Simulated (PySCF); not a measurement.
C5H10S.
Numbering: `[CH3:1][CH2:2][S:3][CH:4]1[CH2:5][CH2:6]1` (hydrogens: H7, H8, H9 on C1; H10, H11 on C2; H12 on C4; H13, H14 on C5; H15, H16 on C6)

Structure used (PBE0-D3(BJ)/def2-SVP), in Å, numbered top down from 1:
```
atom  x, y, z in Å
C1     2.3449   -0.4975   -0.1904
C2     1.4825    0.1099    0.8989
S3     0.3573    1.4172    0.3294
C4    -0.7690    0.4724   -0.6786
C5    -1.7412   -0.4732   -0.0299
C6    -2.2266    0.8238   -0.5965
H7     2.9510    0.2737   -0.6888
H8     3.0249   -1.2574    0.2277
H9     1.7296   -0.9916   -0.9578
H10    2.1033    0.6011    1.6653
H11    0.8869   -0.6612    1.4152
H12   -0.3920    0.1944   -1.6689
H13   -1.9786   -1.3994   -0.5608
H14   -1.6992   -0.5665    1.0588
H15   -2.5111    1.6096    0.1083
H16   -2.8037    0.8121   -1.5247
```

All values: CAM-B3LYP/def2-SVPD (PySCF, non-relativistic), on one gas-phase PBE0-D3(BJ)/def2-SVP geometry that isn't relaxed in the solvent. The solvent is an IEF-PCM continuum (van der Waals radii × 1.2). Specific hydrogen bonds and non-electrostatic terms are outside this model.

Gas phase at CAM-B3LYP/def2-SVPD: HOMO -7.67 eV, LUMO 1.30 eV, dipole 1.71 D.

Q: What does the continuum do to the energy, the frontier levels and the dipole at CAM-B3LYP/def2-SVPD in dichloromethane and methanol?

A: 
```
        solvent      ε  E(solvent) − E(gas) (kcal/mol)  polarisation term (kcal/mol)  distortion of the solute (kcal/mol)  HOMO (eV)  LUMO (eV)  dipole (D)
dichloromethane   8.93                           -2.85                         -3.31                                 0.46      -7.78       1.40        2.34
       methanol  32.61                           -3.31                         -3.95                                 0.64      -7.81       1.40        2.46
```

Polarisation term: ½ Σ q·V over the induced surface charges. Distortion: the rise of the solute's own energy as its density leaves the gas-phase optimum. The atom shares or the degeneracy of the LUMO differ from the gas phase in dichloromethane and methanol, so that column needn't follow one orbital. From dichloromethane to methanol the lowering changes by a factor 1.16, Onsager's factor (ε − 1)/(2ε + 1) by 1.14 and ε itself by 3.7.

Q: Which radius a makes the point-dipole formula ΔE = −[(ε − 1)/(2ε + 1)]·μ²/a³ give the value in methanol, with the gas-phase dipole?

A: μ = 0.672 au and |ΔE| = 0.00528 Eh give a = 1.82 Å; the farthest nucleus lies 3.29 Å from the centroid of the nuclei, so such a sphere wouldn't even hold the nuclei. The formula assumes a rigid point dipole at the centre of a sphere.

Q: Give the dipole vector in the frame of the coordinates (D, pointing from negative to positive charge), gas and methanol.

A: Gas (-0.09, -1.68, -0.26), solvent (-0.09, -2.43, -0.34). Its length changes by +44 % and its direction by 1°.

Q: How does the static polarisability (CAM-B3LYP/def2-SVPD, frozen core, with the continuum's full static response) change?

A: 
```tsv
medium	isotropic (au)	principal values (au)	⟨r²⟩ of the electrons (bohr²)
gas	80.4	69.6, 75.9, 95.6	854.7
dichloromethane	105.5	94.3, 102.3, 119.9	854.2
methanol	110.4	99.8, 107.7, 123.8	854.1
```

The isotropic value in methanol is 1.37 times the gas-phase one; no cavity-field correction is applied. ⟨r²⟩ is taken about the centre of nuclear charge.

Time and hardware: 3 timed runs behind this (TDDFT CAM-B3LYP/def2-SVPD; inputs of 16 atoms) needed 76 to 94 s of wall time each, on one thread (processor not recorded).
